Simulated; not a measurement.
Program: an electronic-structure code.

The input (input.yaml):

```yaml
crystal:
  periodic: [false, false, false]
  atoms:
    - { symbol: S, position_ang: [-1.801828, 0.006977, -0.664418] }
    - { symbol: S, position_ang: [-0.2481, 0.93005, 0.419319] }
    - { symbol: S, position_ang: [0.903693, -0.3246, 1.660563] }
    - { symbol: H, position_ang: [-1.006741, -0.750733, -1.485131] }
    - { symbol: H, position_ang: [0.651926, 1.18499, -0.589961] }
    - { symbol: H, position_ang: [1.50105, -1.046674, 0.659628] }
total_charge: 1
basis:
  gaussian: { orbitals: def2-SVP }
hamiltonian:
  xc: pbe
neb:
  order_check: false
  images: 7
  f_tol: 0.05
  max_iterations: 8
  optimiser: lbfgs
  climbing: immediate
  final_atoms:
    - { symbol: S, position_ang: [-1.2754678, 0.19185448, -0.64361917] }
    - { symbol: S, position_ang: [1.05519383, 0.39694171, 0.03045812] }
    - { symbol: S, position_ang: [1.19984979, -0.27706212, 1.89163057] }
    - { symbol: H, position_ang: [-1.02506322, -0.21221392, -1.93132147] }
    - { symbol: H, position_ang: [-1.44054096, 1.50693875, -0.99971643] }
    - { symbol: H, position_ang: [1.48602836, -1.60644891, 1.65256837] }
  initial_path:
    images:
      - { positions_ang: [[-1.801828, 0.006977, -0.664418], [-0.2481, 0.93005, 0.419319], [0.903693, -0.3246, 1.660563], [-1.006741, -0.750733, -1.485131], [0.651926, 1.18499, -0.589961], [1.50105, -1.046674, 0.659628]] }
      - { positions_ang: [[-1.70618506, 0.06192303, -0.67230434], [-0.12064456, 0.91908242, 0.40794602], [0.91090214, -0.36816657, 1.69573069], [-0.9649335, -0.74255949, -1.47786124], [0.3843935, 1.26740113, -0.69346557], [1.49646747, -1.13767052, 0.73995444]] }
      - { positions_ang: [[-1.61054212, 0.11686907, -0.68019068], [0.00681089, 0.90811484, 0.39657304], [0.91811128, -0.41173314, 1.73089838], [-0.92312599, -0.73438597, -1.47059148], [0.116861, 1.34981225, -0.79697014], [1.49188493, -1.22866705, 0.82028089]] }
      - { positions_ang: [[-1.51489917, 0.1718151, -0.68807703], [0.13426633, 0.89714726, 0.38520006], [0.92532042, -0.45529971, 1.76606607], [-0.88131849, -0.72621246, -1.46332171], [-0.1506715, 1.43222338, -0.90047471], [1.4873024, -1.31966357, 0.90060733]] }
      - { positions_ang: [[-1.41925623, 0.22676114, -0.69596337], [0.26172178, 0.88617968, 0.37382707], [0.93252957, -0.49886629, 1.80123376], [-0.83951098, -0.71803894, -1.45605195], [-0.41820399, 1.51463451, -1.00397929], [1.48271986, -1.4106601, 0.98093378]] }
      - { positions_ang: [[-1.38330912, 0.21803447, -0.68287732], [0.46008979, 0.76387019, 0.28798484], [0.99935962, -0.44341524, 1.82383296], [-0.88589904, -0.59158269, -1.57486933], [-0.67378824, 1.51271057, -1.00291357], [1.48354699, -1.4596073, 1.14884242]] }
      - { positions_ang: [[-1.34736202, 0.20930781, -0.66979127], [0.6584578, 0.6415607, 0.2021426], [1.06618968, -0.3879642, 1.84643217], [-0.9322871, -0.46512643, -1.69368671], [-0.92937248, 1.51078663, -1.00184786], [1.48437411, -1.5085545, 1.31675107]] }
      - { positions_ang: [[-1.31141491, 0.20058115, -0.65670522], [0.85682582, 0.5192512, 0.11630036], [1.13301973, -0.33251316, 1.86903137], [-0.97867516, -0.33867017, -1.81250409], [-1.18495672, 1.50886269, -1.00078214], [1.48520124, -1.55750171, 1.48465972]] }
      - { positions_ang: [[-1.2754678, 0.19185448, -0.64361917], [1.05519383, 0.39694171, 0.03045812], [1.19984979, -0.27706212, 1.89163057], [-1.02506322, -0.21221392, -1.93132147], [-1.44054096, 1.50693875, -0.99971643], [1.48602836, -1.60644891, 1.65256837]] }
  n_images: 5
```

Run as:

```bash
$ dft run input.yaml --threads 1 --pin off --max-ram 2048MiB --backend cpu --events-out ev --progress --plain --runs-dir out
```

Q: What happens when this is run?

A: The program refused the input.

```
Error: YAML parse error: error: line 40 column 3: unknown field `n_images`, expected one of images, spring, climbing, order_check, relax_end_points, f_tol, exx_force_gate, max_iterations, max_displacement, density_extrapolation, optimiser, initial_path, freeze_fraction, magnetization_jump, magnetization_bend, levels_near_fermi, parallel_images, constraints, final_atoms
  --> <input>:40:3
   |
38 |       - { positions_ang: [[-1.31141491, 0.20058115, -0.65670522], […
39 |       - { positions_ang: [[-1.2754678, 0.19185448, -0.64361917], [1…
40 |   n_images: 5
   |   ^ unknown field `n_images`, expected one of images, spring, climbing, order_check, relax_end_points, f_tol, exx_force_gate, max_iterations, max_displacement, density_extrapolation, optimiser, initial_path, freeze_fraction, magnetization_jump, magnetization_bend, levels_near_fermi, parallel_images, constraints, final_atoms
```

The PBE/def2-SVP path search behind this (6 atoms in its input) lasted 0.05 s of wall time on one thread of Intel Xeon at 2.5 GHz (Skylake/Cascade Lake). The host was shared with other jobs. The program was a development build.
